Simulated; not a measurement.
Input (B3LYP-D3(BJ)/def2-TZVP):

Input:
```yaml
crystal:
  periodic: [false, false, false]
  atoms:
    - {symbol: C, position_ang: [-0.01781892, -0.01339061, 2.04746165]}
    - {symbol: C, position_ang: [-0.01857502, -0.01469438, 0.59924894]}
    - {symbol: C, position_ang: [-0.01815521, -0.01259809, -0.59868511]}
    - {symbol: C, position_ang: [-0.01733268, -0.01522731, -2.04686077]}
    - {symbol: H, position_ang: [-0.03099556, 1.01050594, 2.42073883]}
    - {symbol: H, position_ang: [-0.89723114, -0.53681994, 2.42251952]}
    - {symbol: H, position_ang: [0.87565482, -0.51336729, 2.42147263]}
    - {symbol: H, position_ang: [-0.02111220, 1.00795844, -2.42285159]}
    - {symbol: H, position_ang: [0.87171226, -0.52431155, -2.41929997]}
    - {symbol: H, position_ang: [-0.90173062, -0.53116446, -2.42077117]}
basis:
  gaussian:
    orbitals: def2-TZVP
hamiltonian:
  xc: b3lyp
  dispersion: d3bj
relax: {f_tol: 0.002, max_steps: 150}
```

End of the output:

```
the calculation of the forces begins
reference -4246.16173334 eV, -156.0435655485 hartree; 15, 15 occupied and 145, 145 virtual orbitals, 984 factors
relax step   4: F+E_penalty+E_count = -4246.41308469 eV  Δ(F+E_penalty+E_count) = -7.405e-6 eV  max|allowed force component| = 6.670e-3 eV/Å  Δτ_max = 0.0003 Å  (31 SCF iters, accepted)
these checks for a lower state are left out or cut short: starts, cluster_reference, orbital_swaps, neighbouring_geometries, increment
integrals: 0.06 GiB planned
984 factors; their error is unknown
mean field: 0.61 GiB planned
mean field -4246.16146247 eV, -156.0435555940 hartree, gradient 1.5e-5 eV, S^2 0.000000; 0 other end points of the search recorded, 0 dependent functions left out
the calculation of the forces begins
reference -4246.16173232 eV, -156.0435655108 hartree; 15, 15 occupied and 145, 145 virtual orbitals, 984 factors
relax step   5: F+E_penalty+E_count = -4246.41309068 eV  Δ(F+E_penalty+E_count) = -5.982e-6 eV  max|allowed force component| = 2.483e-4 eV/Å  Δτ_max = 0.0011 Å  (31 SCF iters, accepted)
integrals: 0.06 GiB planned
984 factors; their error is unknown
mean field: 0.61 GiB planned
mean field evaluation 64: about -4246.1615 eV, gradient 3.7e-5 eV
mean field -4246.16146247 eV, -156.0435555940 hartree, gradient 1.5e-5 eV, S^2 0.000000; 1 other end points of the search recorded, 0 dependent functions left out
the calculation of the forces begins
reference -4246.16173232 eV, -156.0435655108 hartree; 15, 15 occupied and 145, 145 virtual orbitals, 984 factors
Total energy: -4246.41336053 eV, -156.0528126770 hartree
Atom 0 at    -0.017787    -0.013212     2.056800 Å, force     0.000062    -0.000017     0.000178 eV/Å
Atom 1 at    -0.017693    -0.014020     0.600929 Å, force    -0.000040     0.000057     0.000241 eV/Å
Atom 2 at    -0.017557    -0.014617    -0.600334 Å, force    -0.000047     0.000020    -0.000241 eV/Å
Atom 3 at    -0.017338    -0.015403    -2.056205 Å, force     0.000055    -0.000087    -0.000176 eV/Å
Atom 4 at    -0.030898     1.005812     2.450104 Å, force     0.000019     0.000034     0.000019 eV/Å
Atom 5 at    -0.893556    -0.533729     2.450962 Å, force     0.000001     0.000012    -0.000143 eV/Å
Atom 6 at     0.871052    -0.511048     2.451004 Å, force    -0.000031     0.000017     0.000057 eV/Å
Atom 7 at    -0.021609     1.003242    -2.450694 Å, force    -0.000002    -0.000007     0.000248 eV/Å
Atom 8 at     0.867271    -0.521312    -2.449641 Å, force    -0.000018     0.000006    -0.000169 eV/Å
Atom 9 at    -0.897470    -0.528824    -2.449951 Å, force     0.000001    -0.000035    -0.000014 eV/Å
Dipole moment:     0.000032    -0.000000     0.000000 e Å
```
